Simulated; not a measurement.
Input file:

```yaml
crystal:
  periodic: [false, false, false]
  atoms:
    - {symbol: N, position_ang: [-1.763883, -0.012635, -0.019666]}
    - {symbol: H, position_ang: [-2.061163, 0.955198, -0.019665]}
    - {symbol: H, position_ang: [-2.061162, -0.414934, 0.860594]}
    - {symbol: H, position_ang: [-0.821883, -0.012635, -0.019666]}
    - {symbol: Si, position_ang: [1.057117, -0.012634, -0.019666]}
basis:
  gaussian: {orbitals: cc-pVDZ}
magnetization: {spin_polarized: false, initial_magnetization: 2}
correlation: {method: ccsd_t, electrons: outside_noble_gas}
scf: {lower_state_search: off}
symmetry: c1
output: {forces: true}
```

```sh
$ dft run in.yaml --threads 1 --pin off --events-out ev --progress --plain --max-ram 2393MiB
```

Task: One thing in this input was set wrong on purpose, beside settings that are merely unusual. What is the gravest fault, and what does the program do?

Result: Unknown input key. How the run ends: refused.
```
Error: YAML parse error: error: line 14 column 1: unknown field `symmetry`, expected one of crystal, accuracy, basis, kpoints, hamiltonian, magnetization, projection, total_charge, correlation, batch, efield, external_charges, scf, relax, neb, saddle, md, ramp, phonons, dielectric, real_time, elastic, magnetic_configurations, gw, evaluate, workflow, output, checkpoint, execution
  --> <input>:14:1
   |
12 | correlation: {method: ccsd_t, electrons: outside_noble_gas}
13 | scf: {lower_state_search: off}
14 | symmetry: c1
   | ^ unknown field `symmetry`, expected one of crystal, accuracy, basis, kpoints, hamiltonian, magnetization, projection, total_charge, correlation, batch, efield, external_charges, scf, relax, neb, saddle, md, ramp, phonons, dielectric, real_time, elastic, magnetic_configurations, gw, evaluate, workflow, output, checkpoint, execution
15 | output: {forces: true}
   |
```

Time and hardware: the CCSD(T)/cc-pVDZ run behind this (5 atoms in its input) lasted 0.03 s of wall time on one thread of Arm Neoverse V1. The host was shared, so the time is rough. The program was a development build.
